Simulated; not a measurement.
# One elementary step

Start structure (C$_{2}$H$_{6}$O$_{3}$, closed shell), relaxed at PBE0-D4/def2-TZVP:

```tsv
atom	x (Å)	y (Å)	z (Å)
H1	0.1445	0.6796	-1.2853
O2	0.1627	-0.2784	-1.0336
C3	-0.0749	-0.3664	0.2670
C4	-0.0809	-1.7786	0.7577
O5	-0.2694	0.5978	0.9789
H6	-0.2053	2.1347	-0.1300
O7	-0.0796	2.3916	-1.0631
H8	-0.8734	-2.3344	0.2525
H9	-0.2395	-1.7971	1.8326
H10	0.8644	-2.2618	0.5045
H11	0.6515	3.0130	-1.0813
```

The step: C₂H₄O₂ (CC(=O)O) + H₂O → C₂H₄O₂ (CC(=O)O) + H₂O; bonds formed: H1–O7, O5–H6; bonds broken: H1–O2, H6–O7. Computed with an electronic-structure code (basis: def2-TZVPP and def2-QZVPP); correlated methods freeze the cores. Extrapolation: Hartree–Fock as exp(−7.88 √X), correlation as X^−2.97. Energies below are by CCSD(T) at an estimated basis limit (MP2 extrapolated from triple and quadruple zeta, plus CCSD(T) − MP2 in triple zeta).

(1) What are the electronic barrier and the energy of the step, from the start structure to the end structure? (Judge from chemistry; the value comes from the calculation.)

No T1 diagnostic of these runs exceeds 0.016.

## Answers

(1) The calculation gives: Barrier 15.18 kcal/mol; step energy 0.00 kcal/mol (both ends alike: a degenerate step); reverse barrier, their difference, 15.18 kcal/mol. Barrier and step energy count from the start structure, the reverse barrier from the end structure.

The saddle point: One imaginary mode of 1405i cm⁻¹.
```
 pair  start (Å)  saddle (Å)  end (Å)
H1–O7       1.74        1.17     0.98
O5–H6       1.90        1.26     0.99
H1–O2       0.99        1.26     1.90
H6–O7       0.98        1.17     1.74
```

Zero-point energy (harmonic, PBE0-D4): ZPE is 54.86 kcal/mol at the start and 51.69 kcal/mol at the saddle, so the barrier goes from 15.18 to 12.01 kcal/mol.

For scale, one of the runs: CCSD(T)/def2-TZVPP, 239 basis functions, launched by `dft run in.yaml --threads 4 --pin off --events-out ev --progress --plain --max-ram 9574MiB`. Hardware: 4 CPU threads of an AMD EPYC 9R45, shared host. Wall time 43 s; peak host memory 5.1 GiB.
